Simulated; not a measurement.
Born–Oppenheimer molecular dynamics of CH4AlO (7 atoms, charge -1, multiplicity 1). It starts from a relaxed structure.

Method: RKS PBE0/STO-3G.

```json
{"ensemble": "NVE (velocity Verlet)", "time step": "1 fs", "steps asked": "150", "starting velocities drawn for": "400 K", "seed": "988271"}
```

Frames 1 fs apart, positions in Å.

Velocities at 0.0 fs (Å/ps):

```
C 6.58 4.15 -0.20
Al -4.66 0.09 -0.52
O 3.35 -2.31 -0.42
H -21.00 -2.93 -0.07
H -5.34 -14.74 26.83
H 6.41 -6.80 -30.27
H 12.99 9.31 26.46
```

```xyz
7
Properties=species:S:1:pos:R:3 time_fs=0.0 energy_less_start_eV=0.000 T=400
C -1.198 0.358 -0.577
Al 0.299 0.113 0.285
O 1.345 -1.290 0.022
H -1.612 -0.311 -1.332
H -1.856 1.216 -0.429
H 0.916 1.018 1.350
H 2.106 -1.105 0.680
7
Properties=species:S:1:pos:R:3 time_fs=1.0 energy_less_start_eV=0.028 T=361
C -1.191 0.362 -0.577
Al 0.294 0.113 0.285
O 1.348 -1.292 0.021
H -1.633 -0.314 -1.332
H -1.861 1.201 -0.402
H 0.922 1.012 1.320
H 2.119 -1.095 0.707
7
Properties=species:S:1:pos:R:3 time_fs=2.0 energy_less_start_eV=0.075 T=293
C -1.185 0.366 -0.578
Al 0.290 0.113 0.284
O 1.352 -1.294 0.021
H -1.651 -0.314 -1.328
H -1.867 1.188 -0.375
H 0.930 1.007 1.292
H 2.123 -1.088 0.726
7
Properties=species:S:1:pos:R:3 time_fs=3.0 energy_less_start_eV=0.093 T=265
C -1.179 0.370 -0.579
Al 0.285 0.112 0.284
O 1.356 -1.296 0.022
H -1.666 -0.309 -1.319
H -1.874 1.177 -0.348
H 0.940 1.008 1.270
H 2.116 -1.084 0.734
7
Properties=species:S:1:pos:R:3 time_fs=4.0 energy_less_start_eV=0.080 T=281
C -1.175 0.373 -0.582
Al 0.281 0.112 0.283
O 1.361 -1.298 0.024
H -1.675 -0.301 -1.304
H -1.881 1.167 -0.321
H 0.952 1.014 1.253
H 2.098 -1.083 0.732
7
Properties=species:S:1:pos:R:3 time_fs=5.0 energy_less_start_eV=0.080 T=279
C -1.172 0.376 -0.584
Al 0.278 0.110 0.282
O 1.367 -1.299 0.025
H -1.680 -0.290 -1.285
H -1.887 1.159 -0.294
H 0.967 1.026 1.243
H 2.075 -1.085 0.723
7
Properties=species:S:1:pos:R:3 time_fs=6.0 energy_less_start_eV=0.116 T=227
C -1.170 0.379 -0.588
Al 0.274 0.109 0.282
O 1.371 -1.300 0.027
H -1.684 -0.281 -1.266
H -1.890 1.151 -0.269
H 0.984 1.043 1.238
H 2.054 -1.086 0.716
7
Properties=species:S:1:pos:R:3 time_fs=7.0 energy_less_start_eV=0.146 T=184
C -1.170 0.383 -0.591
Al 0.272 0.107 0.281
O 1.375 -1.300 0.028
H -1.688 -0.277 -1.250
H -1.890 1.142 -0.245
H 1.000 1.062 1.235
H 2.046 -1.085 0.720
7
Properties=species:S:1:pos:R:3 time_fs=8.0 energy_less_start_eV=0.135 T=196
C -1.171 0.388 -0.594
Al 0.270 0.104 0.281
O 1.378 -1.301 0.028
H -1.695 -0.280 -1.240
H -1.888 1.133 -0.224
H 1.014 1.080 1.232
H 2.051 -1.081 0.736
7
Properties=species:S:1:pos:R:3 time_fs=9.0 energy_less_start_eV=0.125 T=209
C -1.173 0.394 -0.597
Al 0.269 0.102 0.280
O 1.379 -1.301 0.028
H -1.705 -0.291 -1.237
H -1.883 1.126 -0.205
H 1.025 1.096 1.228
H 2.065 -1.076 0.760
7
Properties=species:S:1:pos:R:3 time_fs=10.0 energy_less_start_eV=0.145 T=182
C -1.175 0.400 -0.600
Al 0.269 0.099 0.281
O 1.381 -1.300 0.028
H -1.717 -0.306 -1.236
H -1.878 1.121 -0.188
H 1.031 1.108 1.220
H 2.080 -1.072 0.782
7
Properties=species:S:1:pos:R:3 time_fs=11.0 energy_less_start_eV=0.167 T=152
C -1.179 0.407 -0.604
Al 0.270 0.096 0.281
O 1.383 -1.299 0.029
H -1.728 -0.321 -1.234
H -1.875 1.118 -0.173
H 1.031 1.115 1.209
H 2.087 -1.072 0.796
```

Of the whole run (150 fs, mean temperature of the second half 199 K): The conserved energy stayed within 1.1 meV per atom of its start (net change 0.31 meV per atom), so the integration is sound. The temperature averaged 0.50 of the 400 K drawn at the start: a run that starts near a minimum puts about half its kinetic energy into the potential. A run of 0.15 ps of so small a system gives no equilibrium averages. Limits of this set-up: minimal basis, an anion without diffuse functions, the dipole of an ion depends on the origin.

The run took 76 s on 1 thread of Arm Neoverse V2 (shared host), peak memory 0.071 GiB.
